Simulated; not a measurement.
in.yaml

```yaml
crystal:
  periodic: [false, false, false]
  atoms:
    - {symbol: S, position_ang: [0.007419, -0.036375, -0.001052]}
    - {symbol: H, position_ang: [-0.157455, 1.329479, 0.010541]}
    - {symbol: H, position_ang: [-0.080835, -0.058514, 1.522488]}
    - {symbol: H, position_ang: [0.002274, -0.113784, -1.499552]}
basis:
  gaussian: {orbitals: STO-3G}
total_charge: 1
magnetization: {spin_polarized: false, initial_magnetization: 2}
hamiltonian: {xc: {name: PBE0}}
correlation: {method: ccsdt, electrons: outside_noble_gas}
```

```sh
$ dft run in.yaml --threads 1 --pin off --events-out ev --progress --plain --max-ram 2393MiB
```

Log:

```
181 factors; integrals over basis functions are off by at most 3.5e-8 eV
mean field evaluation 1: about -10747.6034 eV, gradient 3.4e0 eV
mean field evaluation 2: about -10747.6031 eV, gradient 3.4e0 eV
mean field evaluation 4: about -10747.6716 eV, gradient 2.9e-1 eV
mean field evaluation 8: about -10747.6725 eV, gradient 6.3e-3 eV
mean field -10747.67251980 eV, -394.9696800686 hartree, gradient 1.4e-6 eV, S^2 2.000000; 0 other end points of the search recorded, 0 dependent functions left out
mean field evaluation 16: about -10733.6239 eV, gradient 5.5e0 eV
5 core orbitals not correlated: weight in the atoms' cores, before any rotation towards them, 1.000 or more for the frozen orbitals, at most 0.000 for the correlated occupied ones
reference -10733.70913680 eV, -394.4565352079 hartree; 5, 3 occupied and 2, 4 virtual orbitals, 181 factors
second order -1.02697431 eV of doubles, -0.22448353 eV of singles
cycle   1  -1.65255965 eV  change   -3.9e-1 eV  update   6.0e-2
cycle   2  -1.88521029 eV  change   -2.3e-1 eV  update   2.5e-2
cycle   3  -1.90475473 eV  change   -2.0e-2 eV  update   6.7e-3
cycle   4  -1.90956887 eV  change   -4.8e-3 eV  update   1.6e-3
cycle   5  -1.90722802 eV  change    2.3e-3 eV  update   5.2e-4
cycle   6  -1.90825947 eV  change   -1.0e-3 eV  update   2.3e-4
cycle   7  -1.90803491 eV  change    2.2e-4 eV  update   6.1e-5
cycle   8  -1.90807830 eV  change   -4.3e-5 eV  update   1.9e-5
cycle   9  -1.90808032 eV  change   -2.0e-6 eV  update   6.3e-6
cycle  10  -1.90807654 eV  change    3.8e-6 eV  update   2.5e-6
cycle  11  -1.90807636 eV  change    1.7e-7 eV  update   8.5e-7
Total energy: -10735.61721316 eV, -394.5266557210 hartree
```

Ran on 1 thread of Arm Neoverse V1, shared host: 0.57 s wall, 0.07 GiB peak host memory.
